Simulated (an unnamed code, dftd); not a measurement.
System: PH₃, charge 0, singlet. PH3 (SMILES P).
B3LYP-D3(BJ)/def2-TZVP minimum from the unnamed code:
```xyz
4

P      0.0029     0.0016     0.1282
H     -0.0038     1.1839    -0.6561
H      1.0120    -0.6137    -0.6568
H     -1.0521    -0.5944    -0.6098
```

Property: enthalpy of formation at 298 K (by atomisation, with harmonic B3LYP-D3(BJ) thermal terms and the atoms' measured values of the G2/97 table; no spin-orbit terms), in kcal/mol. Radicals and triplets start from unrestricted determinants; spin-orbit coupling is neglected. Cores are frozen in correlated methods. Rows without X2C or -DK are non-relativistic. CBS(X,Y): correlation extrapolated as X^-3, Hartree-Fock from the larger set (Q,5: extrapolated as (X+1)exp(-9√X)). A bracket is a step between two methods taken in the basis named. The functionals are non-relativistic, so their misses hold any scalar relativity. Double hybrids freeze cores in their MP2 part. 'core' is core correlation in cc-pwCVTZ (1s frozen past Ne), 'X2C' scalar relativity in cc-pVTZ-DK, both at CCSD(T). Where a partner has so few electrons that a lower coupled-cluster level is exact, that level stands in.

Compared with CCSD(T)/CBS(cc-pV(Q+d)Z,cc-pV(5+d)Z) + [CCSDT(Q) - CCSD(T)]/cc-pV(Q+d)Z + [CCSDTQ - CCSDT(Q)]/cc-pV(D+d)Z + core + X2C (unnamed code): 1.6 kcal/mol.

Costs are rough ratios of core time, to one figure, on one kind of shared machine, summed over the single points of the molecules; atoms, geometries and frequencies are left out. The first row took roughly 0.9 core seconds; short runs hold start-up time.

| level | program | cost relative to the first row |
|---|---|---|
| B3LYP-D3(BJ)/def2-TZVPD | unnamed code + dftd3 | 1 |
| B2PLYP/def2-TZVPD | unnamed code | 1 |
| r2SCANh-D4/def2-TZVPD | unnamed code + dftd4 | 1 |
| wB97M-V/def2-TZVPD | unnamed code | 3 |
| CCSD(T)/CBS(cc-pV(T+d)Z,cc-pV(Q+d)Z) + core + X2C | unnamed code | 20 |
| CCSDT(Q)/cc-pV(T+d)Z | unnamed code | 40 |
| CCSDT(Q)/cc-pV(Q+d)Z | unnamed code | 800 |

Problem. Among the rows that cost no more than wB97M-V/def2-TZVPD, which comes nearest?

Solution. r2SCANh-D4/def2-TZVPD.
| level | difference (kcal/mol) |
|---|---|
| B3LYP-D3(BJ)/def2-TZVPD | -4.2 |
| B2PLYP/def2-TZVPD | 3.5 |
| r2SCANh-D4/def2-TZVPD | 2.7 |
| wB97M-V/def2-TZVPD | -3.4 |
| CCSD(T)/CBS(cc-pV(T+d)Z,cc-pV(Q+d)Z) + core + X2C | -0.4 |
| CCSDT(Q)/cc-pV(T+d)Z | 6.9 |
| CCSDT(Q)/cc-pV(Q+d)Z | 2.3 |
